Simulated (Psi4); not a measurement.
**SiH2O (oxosilane): DLPNO-CCSD/DZ (density fitting, density fitting for correlation, Cartesian functions, pno convergence normal)**

What is the energy change on altering one bond length of SiH2O (oxosilane) at DLPNO-CCSD/DZ (density fitting, density fitting for correlation, Cartesian functions, pno convergence normal)? 

The calculation is run with Psi4 1.11.

4 further runs of the same task are left out: 1 that didn't finish, 3 set aside as unsound or not needed.

## Step 1: Starting point

SiH2O has 4 atoms, charge 0, and is taken as a singlet. As SMILES, `O=[SiH2]`. Geometry: relaxed at PBE0-D4/def2-TZVP.

Bond lengths: O1–Si2 1.516 Å, Si2–H3 1.485 Å, Si2–H4 1.486 Å. Angles: O1–Si2–H3 124.0°, O1–Si2–H4 124.0°, H3–Si2–H4 111.9°.

## Step 2: A single-point energy at DLPNO-CCSD/DZ (density fitting, density fitting for correlation, Cartesian functions, pno convergence normal)

Input file input.dat:

```
memory 1600 mb

molecule mol {
  0 1
  O     -0.283200     0.413500     1.469500
  Si    -0.006700     0.009800     0.034900
  H      0.439900    -1.346000    -0.376200
  H     -0.150000     0.922700    -1.128300
  symmetry c1
}

set globals {
  basis           DZ
  reference       rhf
  freeze_core     true
  pno_convergence normal
  scf_type        df
}

E, wfn = energy('dlpno-ccsd', return_wfn=True)
```

Started as:

```console
$ psi4 -n 1 input.dat output.dat
```

output.dat:

```text
[...]
  Running in c1 symmetry.
[...]
  Nuclear repulsion =   52.484789994440831
[...]
  Multiplicity = 1
[...]
  Nalpha       = 12
  Nbeta        = 12
[...]
    Number of basis functions: 32
[...]
   @DF-RHF iter   1:  -364.66995615349737   -6.10880e-01   1.80665e-02 DIIS/ADIIS
[...]
    Orbital Energies [Eh]
    ---------------------
    Doubly Occupied:
       1A    -68.865725     2A    -20.523298     3A     -6.222414
       4A     -4.328066     5A     -4.325172     6A     -4.324653
       7A     -1.276610     8A     -0.719692     9A     -0.566869
      10A     -0.519836    11A     -0.452979    12A     -0.438025
[...]
  @DF-RHF Final Energy:  -364.84074725759524
   => Energetics <=
    Nuclear Repulsion Energy =             52.4847899944408312
    One-Electron Energy =                -609.5243974168030263
    Two-Electron Energy =                 192.1988601647670407
    Total Energy =                       -364.8407472575951829
[...]
 Multipole Moments:
 ------------------------------------------------------------------------------------
     Multipole            Electronic (a.u.)      Nuclear  (a.u.)        Total (a.u.)
 ------------------------------------------------------------------------------------
 L = 1.  Multiply by 2.5417464519 to convert [e a0] to [Debye]
 Dipole X            :         -0.1162700            0.4532372            0.3369672
 Dipole Y            :          0.1698256           -0.6618064           -0.4919807
 Dipole Z            :          0.6041239           -2.3521705           -1.7480466
 Magnitude           :                                                    1.8469594
[...]
   * WARNING: This answer will likely vary from one obtained by a energy('dlpno-mp2') call
                due to lack of a semi-canonical MP2 prescreening step in DLPNO-MP2, as well
[...]
  @LCCSD iter  14:  -0.204025708162 -5.172e-07  4.349e-07  1.565e-07        0
[...]
    WARNING: T1 Diagnostic is greater than 0.02, CCSD results may be unreliable!
[...]
```

Run time: 3.3 s. Hardware: 1 thread of Intel Xeon 6975P-C (Granite Rapids), shared host; peak memory 0.22 GiB.

## Step 3: The distorted shape at the same level

Input file input.dat:

```
memory 1.6 GB

molecule {
  O     -0.559699     0.817199     2.904097
  Si    -0.006700     0.009800     0.034900
  H      0.439900    -1.346000    -0.376200
  H     -0.150000     0.922700    -1.128300
  units angstrom
  symmetry c1
}

set reference rhf
set freeze_core true
set pno_convergence normal
set scf_type df

energy("dlpno-ccsd/DZ")
```

Started as:

```console
$ psi4 -n 1 input.dat output.dat
```

output.dat:

```text
[...]
  Running in c1 symmetry.
[...]
  Nuclear repulsion =   31.828054255287562
[...]
  Multiplicity = 1
[...]
  Nalpha       = 12
  Nbeta        = 12
[...]
    Number of basis functions: 32
[...]
   @DF-RHF iter   1:  -363.80732981564006   -4.84109e-01   2.72017e-02 ADIIS/DIIS
[...]
    Orbital Energies [Eh]
    ---------------------
    Doubly Occupied:
       1A    -68.834365     2A    -20.642191     3A     -6.183682
       4A     -4.284952     5A     -4.284851     6A     -4.282844
       7A     -1.196428     8A     -0.711576     9A     -0.518099
      10A     -0.516902    11A     -0.510621    12A     -0.330885
[...]
  @DF-RHF Final Energy:  -364.65862447241744
   => Energetics <=
    Nuclear Repulsion Energy =             31.8280542552875616
    One-Electron Energy =                -568.3785649312487749
    Two-Electron Energy =                 171.8918862035437201
    Total Energy =                       -364.6586244724174435
[...]
 Multipole Moments:
 ------------------------------------------------------------------------------------
     Multipole            Electronic (a.u.)      Nuclear  (a.u.)        Total (a.u.)
 ------------------------------------------------------------------------------------
 L = 1.  Multiply by 2.5417464519 to convert [e a0] to [Debye]
 Dipole X            :         -0.4279311            0.6347786            0.2068475
 Dipole Y            :          0.6247959           -0.9268637           -0.3020678
 Dipole Z            :          2.2208679           -3.2940863           -1.0732184
 Magnitude           :                                                    1.1339438
[...]
   * WARNING: This answer will likely vary from one obtained by a energy('dlpno-mp2') call
                due to lack of a semi-canonical MP2 prescreening step in DLPNO-MP2, as well
[...]
  @LCCSD iter  35:  -0.159499756980  1.793e-07  7.729e-07  2.884e-07        0
[...]
    WARNING: T1 Diagnostic is greater than 0.02, CCSD results may be unreliable!
[...]
```

Wall time 3.6 s (1 thread of Intel Xeon 6975P-C (Granite Rapids), shared host); peak memory 0.21 GiB.

## Step 4: Results

At DLPNO-CCSD/DZ (density fitting, density fitting for correlation, Cartesian functions, pno convergence normal), 6 core orbitals frozen:

| quantity | value |
| --- | --- |
| first shape: total energy | -365.04486 Eh |
| first shape: HOMO energy (Hartree–Fock orbitals) | -11.92 eV |
| first shape: LUMO energy (Hartree–Fock orbitals) | 1.03 eV |
| first shape: HOMO–LUMO gap (Hartree–Fock orbitals) | 12.95 eV |
| first shape: correlation energy (6 core orbitals frozen) | -204.1 mEh |
| first shape: T1 diagnostic | 0.026 |
| distorted shape: total energy | -364.81818 Eh |
| distorted shape: HOMO energy (Hartree–Fock orbitals) | -9.00 eV |
| distorted shape: LUMO energy (Hartree–Fock orbitals) | -0.19 eV |
| distorted shape: HOMO–LUMO gap (Hartree–Fock orbitals) | 8.81 eV |
| distorted shape: correlation energy (6 core orbitals frozen) | -159.6 mEh |
| distorted shape: T1 diagnostic | 0.048 |
| energy change with the O1–Si2 bond stretched from 1.516 to 3.032 Å | 6.168 eV |

One bond (distorted shape) is far stretched, which a spin-restricted single reference describes badly; a broken-symmetry solution may lie lower. With the O1–Si2 bond stretched from 1.516 to 3.032 Å the energy rises by 6.17 eV (595 kJ/mol). The first shape isn't relaxed at this level, so the change isn't measured from a minimum. A restricted reference can't describe the breaking bond well at this length. The T1 diagnostic (first shape) of 0.026 is above the customary mark for such species, so a single reference may not serve. The T1 diagnostic (distorted shape) of 0.048 is above the customary mark for such species, so a single reference may not serve.
